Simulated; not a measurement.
Input file for the program: R-CCSD(T)/aug-cc-pV(D+d)Z on CH3F (SMILES CF). Files ending in .json are basis or fitting sets from the Basis Set Exchange.

Input:
```yaml
crystal:
  periodic: [false, false, false]
  atoms:
    - {symbol: C, position_ang: [-0.49279672, -0.72917343, 3.67973502]}
    - {symbol: F, position_ang: [0.34653352, 0.26373972, 3.18173847]}
    - {symbol: H, position_ang: [-0.10355472, -1.70051019, 3.37401466]}
    - {symbol: H, position_ang: [-0.51232778, -0.65326777, 4.76715204]}
    - {symbol: H, position_ang: [-1.49214756, -0.57821938, 3.27099969]}
basis:
  gaussian:
    orbitals: aug-cc-pV_D+d_Z.json
magnetization: {spin_polarized: false}
correlation: {method: ccsd_t, electrons: outside_noble_gas}
scf: {lower_state_search: off}
```

Program output:

```
WARN dft: RAYON_NUM_THREADS=1 ignored (pool sized by the plan → 1); use --threads N
Functional definition: HF
these checks for a lower state are left out or cut short: stability, starts, cluster_reference, orbital_swaps, neighbouring_geometries, increment
integrals: 0.05 GiB planned
698 factors; integrals over basis functions are off by at most 8.3e-4 eV
mean field: 0.11 GiB planned
mean field evaluation 1: about -3783.0121 eV, gradient 2.0e1 eV
mean field evaluation 2: about -3783.0125 eV, gradient 2.0e1 eV
mean field evaluation 4: about -3783.9302 eV, gradient 2.4e0 eV
mean field evaluation 8: about -3783.9442 eV, gradient 3.2e-5 eV
mean field -3783.94421113 eV, -139.0573849095 hartree, gradient 1.2e-6 eV, S^2 0.000000; 0 other end points of the search recorded, 0 dependent functions left out
2 core orbitals not correlated
reference -3783.94421113 eV, -139.0573849095 hartree; 7, 7 occupied and 64, 64 virtual orbitals, 698 factors
second order -9.78217726 eV of doubles, -0.00000000 eV of singles
coupled cluster: 0.17 GiB planned
cycle   1  -10.04384971 eV  change   -2.6e-1 eV  update   7.0e-2
cycle   2  -10.27867432 eV  change   -2.3e-1 eV  update   2.0e-2
cycle   3  -10.34204668 eV  change   -6.3e-2 eV  update   9.5e-3
cycle   4  -10.33977404 eV  change    2.3e-3 eV  update   1.6e-3
cycle   5  -10.33927556 eV  change    5.0e-4 eV  update   5.7e-4
cycle   6  -10.33953731 eV  change   -2.6e-4 eV  update   1.6e-4
cycle   7  -10.33954283 eV  change   -5.5e-6 eV  update   4.7e-5
cycle   8  -10.33952560 eV  change    1.7e-5 eV  update   1.5e-5
perturbative correction -0.25219772 eV, -0.0092680953 hartree
Total energy: -3794.53593445 eV, -139.4466235621 hartree
Checks for a lower state left out: stability, starts, cluster_reference, orbital_swaps, neighbouring_geometries, increment
```

The calculation finished and met its thresholds.

Cost: about 2.4 core-seconds (a rough figure).
